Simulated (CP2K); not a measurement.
# NO+ (nitrosonium): MP2/aug-cc-pVTZ

What is the vertical singlet–triplet gap of NO+ (nitrosonium) at MP2/aug-cc-pVTZ? 

The results are computed with CP2K 2026.2.

2 further runs of the same task are left out: 1 that didn't finish, 1 set aside as unsound or not needed.

## (1) Starting point

The species is NO+ (2 atoms), meant as a singlet with charge +1. SMILES: `N#[O+]`. Geometry: the measured bond length.

Bond lengths: N1–O2 1.063 Å.

## (2) A single-point energy at MP2/aug-cc-pVTZ

Contents of calc.inp:

```
&GLOBAL
   PROJECT calc
   RUN_TYPE ENERGY
   PRINT_LEVEL MEDIUM
&END GLOBAL

&FORCE_EVAL
   METHOD QUICKSTEP
   &DFT
      BASIS_SET_FILE_NAME ./aug_cc_pvtz.basis
      POTENTIAL_FILE_NAME POTENTIAL
      CHARGE 1
      &QS
         METHOD GAPW
         EPS_DEFAULT 1.0E-10
      &END QS
      &MGRID
         CUTOFF 280
         REL_CUTOFF 50
         NGRIDS 4
      &END MGRID
      &POISSON
         PERIODIC NONE
         POISSON_SOLVER MULTIPOLE
      &END POISSON
      &SCF
         SCF_GUESS ATOMIC
         EPS_SCF 1.0E-07
         MAX_SCF 100
         ADDED_MOS 10
         &DIAGONALIZATION
            ALGORITHM STANDARD
         &END DIAGONALIZATION
         &MIXING
            METHOD DIRECT_P_MIXING
            ALPHA 0.4
         &END MIXING
      &END SCF
      &XC
         &XC_FUNCTIONAL NONE
         &END XC_FUNCTIONAL
         &HF
            FRACTION 1
            &SCREENING
               EPS_SCHWARZ 1.0E-10
            &END SCREENING
            &MEMORY
               MAX_MEMORY 1050
            &END MEMORY
         &END HF
         &WF_CORRELATION
            &MP2
               METHOD DIRECT_CANONICAL
            &END MP2
            MEMORY 900
         &END WF_CORRELATION
      &END XC
      &PRINT
         &MOMENTS
            PERIODIC F
            REFERENCE COM
            MAX_MOMENT 1
         &END MOMENTS
         &MO ON
            ENERGIES T
            OCCUPATION_NUMBERS T
            NDIGITS 6
            &EACH
               QS_SCF 0
            &END EACH
            ADD_LAST NUMERIC
         &END MO
         &LOWDIN ON
         &END LOWDIN
         &HIRSHFELD OFF
         &END HIRSHFELD
      &END PRINT
   &END DFT
   &SUBSYS
      &CELL
         ABC 8.6 8.6 9.7
         PERIODIC NONE
      &END CELL
      &COORD
         SCALED T
         N    0.50000000   0.50000000   0.44519485
         O    0.50000000   0.50000000   0.55480515
      &END COORD
      &KIND N
         BASIS_SET aug-cc-pVTZ
         POTENTIAL ALL
         LEBEDEV_GRID 194
         RADIAL_GRID 100
      &END KIND
      &KIND O
         BASIS_SET aug-cc-pVTZ
         POTENTIAL ALL
         LEBEDEV_GRID 194
         RADIAL_GRID 100
      &END KIND
   &END SUBSYS
&END FORCE_EVAL
```

On the command line:

```sh
$ OMP_NUM_THREADS=1 cp2k.psmp calc.inp > calc.out
```

Log:

```text
CP2K| version string:                                       CP2K version 2026.2
[...]
 GLOBAL| Method name                                                        CP2K
[...]
 GLOBAL| Run type                                                         ENERGY
[...]
 DFT| Spin restricted Kohn-Sham (RKS) calculation                            RKS
 DFT| Multiplicity                                                             1
[...]
 DFT| Charge                                                                   1
[...]
 QS| Method:                                                                GAPW
[...]
 QS| Density cutoff [a.u.]:                                                140.0
[...]
 QS| Relative density cutoff [a.u.]:                                        25.0
[...]
                             - Atoms:                                          2
[...]
                             - Spherical basis functions:                     92
[...]
 Number of electrons:                                                         14
[...]
     1 P_Mix/Diag. 0.40E+00    8.8     1.16185205      -123.7874211068 -1.24E+02
[...]
    16 DIIS/Diag.  0.18E-07    0.4     0.00000002      -128.9662992904  5.68E-14
  *** SCF run converged in    16 steps ***
[...]
  Overlap energy of the core charge distribution:               0.00000365040670
  Self energy of the core charge distribution:               -120.70969697105313
  Core Hamiltonian energy:                                    -14.93848819226048
  Hartree energy:                                              24.47577524357478
  Exchange-correlation energy:                                  0.00000000000000
  Hartree-Fock Exchange energy:                               -14.36717734838407
[...]
                     Mulliken Population Analysis
 #  Atom  Element  Kind  Atomic population                           Net charge
       1     N        1          6.252078                              0.747922
       2     O        2          7.747922                              0.252078
 # Total charge                             14.000000                  1.000000
[...]
  Dipole moment [Debye]
    X=  0.1942763E-09 Y=  0.1942764E-09 Z= -0.6409488E+00  Total=      0.6409488
[...]
 ENERGY| Total FORCE_EVAL ( QS ) energy [hartree]           -129.406382554947186
[...]
```

Wall time 20 s (1 thread of Arm Neoverse V1, shared host); peak memory 0.51 GiB.

## (3) The triplet

Contents of run.inp:

```
&GLOBAL
  PROJECT run
  RUN_TYPE ENERGY
  PRINT_LEVEL MEDIUM
&END GLOBAL
&FORCE_EVAL
  METHOD QUICKSTEP
  &DFT
    BASIS_SET_FILE_NAME ./aug_cc_pvtz.basis
    POTENTIAL_FILE_NAME POTENTIAL
    CHARGE 1
    MULTIPLICITY 3
    LSD T
    ! Quickstep
    &QS
      METHOD GAPW
      EPS_DEFAULT 1.0E-10
    &END QS
    &MGRID
      CUTOFF 280
      REL_CUTOFF 50
      NGRIDS 4
    &END MGRID
    &POISSON
      PERIODIC NONE
      POISSON_SOLVER MULTIPOLE
    &END POISSON
    ! SCF settings
    &SCF
      SCF_GUESS ATOMIC
      EPS_SCF 1.0E-07
      MAX_SCF 150
      ADDED_MOS 5
      &DIAGONALIZATION
        ALGORITHM STANDARD
      &END DIAGONALIZATION
      &MIXING
        METHOD DIRECT_P_MIXING
        ALPHA 0.4
      &END MIXING
    &END SCF
    ! exchange and correlation
    &XC
      &XC_FUNCTIONAL NONE
      &END XC_FUNCTIONAL
      ! exact exchange
      &HF
        FRACTION 1
        &SCREENING
          EPS_SCHWARZ 1.0E-10
        &END SCREENING
        &MEMORY
          MAX_MEMORY 1050
        &END MEMORY
      &END HF
      &WF_CORRELATION
        &MP2
          METHOD DIRECT_CANONICAL
        &END MP2
        MEMORY 900
      &END WF_CORRELATION
    &END XC
    ! extra output
    &PRINT
      &MOMENTS
        PERIODIC F
        REFERENCE COM
        MAX_MOMENT 1
      &END MOMENTS
      &MO ON
        ENERGIES T
        OCCUPATION_NUMBERS T
        NDIGITS 6
        &EACH
          QS_SCF 0
        &END EACH
        ADD_LAST NUMERIC
      &END MO
      &LOWDIN ON
      &END LOWDIN
      &HIRSHFELD OFF
      &END HIRSHFELD
      &MO_MOLDEN ON
        NDIGITS 8
      &END MO_MOLDEN
    &END PRINT
  &END DFT
  ! structure
  &SUBSYS
    &CELL
      ABC 8.6 8.6 9.7
      PERIODIC NONE
    &END CELL
    &COORD
      N      4.300000     4.300000     4.318390
      O      4.300000     4.300000     5.381610
    &END COORD
    &KIND N
      BASIS_SET aug-cc-pVTZ
      POTENTIAL ALL
      LEBEDEV_GRID 194
      RADIAL_GRID 100
    &END KIND
    &KIND O
      BASIS_SET aug-cc-pVTZ
      POTENTIAL ALL
      LEBEDEV_GRID 194
      RADIAL_GRID 100
    &END KIND
  &END SUBSYS
&END FORCE_EVAL
```

On the command line:

```sh
$ OMP_NUM_THREADS=1 cp2k.psmp -i run.inp > run.out 2>&1
```

Log:

```text
CP2K| version string:                                       CP2K version 2026.2
[...]
 GLOBAL| Method name                                                        CP2K
[...]
 GLOBAL| Run type                                                         ENERGY
[...]
 DFT| Spin unrestricted (spin-polarized) Kohn-Sham calculation               UKS
 DFT| Multiplicity                                                             3
[...]
 DFT| Charge                                                                   1
[...]
 QS| Method:                                                                GAPW
[...]
 QS| Density cutoff [a.u.]:                                                140.0
[...]
 QS| Relative density cutoff [a.u.]:                                        25.0
[...]
                             - Atoms:                                          2
[...]
                             - Spherical basis functions:                     92
[...]
 Number of electrons:                                                          8
[...]
     1 P_Mix/Diag. 0.40E+00    8.8     0.59309292      -124.0463518006 -1.24E+02
[...]
    29 DIIS/Diag.  0.12E-06    0.6     0.00000008      -128.7240506693  7.39E-13
  *** SCF run converged in    29 steps ***
[...]
  Overlap energy of the core charge distribution:               0.00000365039750
  Self energy of the core charge distribution:               -120.70969697105313
  Core Hamiltonian energy:                                    -14.19789328898008
  Hartree energy:                                              24.05701317118997
  Exchange-correlation energy:                                  0.00000000000000
  Hartree-Fock Exchange energy:                               -14.57178125334726
[...]
  Ideal and single determinant S**2 :                    2.000000       2.230619
[...]
                     Mulliken Population Analysis
 #  Atom  Element  Kind  Atomic population (alpha,beta) Net charge  Spin moment
       1     N        1         4.137983     1.996188     0.865829     2.141795
       2     O        2         3.862017     4.003812     0.134171    -0.141795
 # Total charge and spin        8.000000     6.000000     1.000000     2.000000
[...]
  Dipole moment [Debye]
    X=  0.2684571E-09 Y=  0.2685412E-09 Z= -0.2165981E+01  Total=      2.1659815
[...]
 ENERGY| Total FORCE_EVAL ( QS ) energy [hartree]           -129.078080720755992
[...]
```

Run time: 41 s. Hardware: 1 thread of Arm Neoverse V1, shared host; peak memory 0.53 GiB.

## (4) What came out

Level: MP2/aug-cc-pVTZ.

| quantity | value |
| --- | --- |
| singlet: total energy | -129.40638 Eh |
| singlet: HOMO energy (Hartree–Fock orbitals) | -30.98 eV |
| singlet: LUMO energy (Hartree–Fock orbitals) | -7.61 eV |
| singlet: HOMO–LUMO gap (Hartree–Fock orbitals) | 23.38 eV |
| singlet: correlation energy | -440.1 mEh |
| triplet: total energy | -129.07808 Eh |
| triplet: HOMO energy (Hartree–Fock orbitals) (highest over α and β) | -23.03 eV |
| triplet: LUMO energy (Hartree–Fock orbitals) (lowest over α and β) | -13.10 eV |
| triplet: correlation energy | -354.0 mEh |
| triplet: ⟨S²⟩ of the reference determinant | 2.231 |
| vertical energy of the triplet above the singlet | 8.934 eV |

In words: At this shape the triplet lies 8.93 eV (206 kcal/mol) above the singlet. ⟨S²⟩ (triplet) is 2.23 where a pure triplet has 2.00: the reference is spin-contaminated.
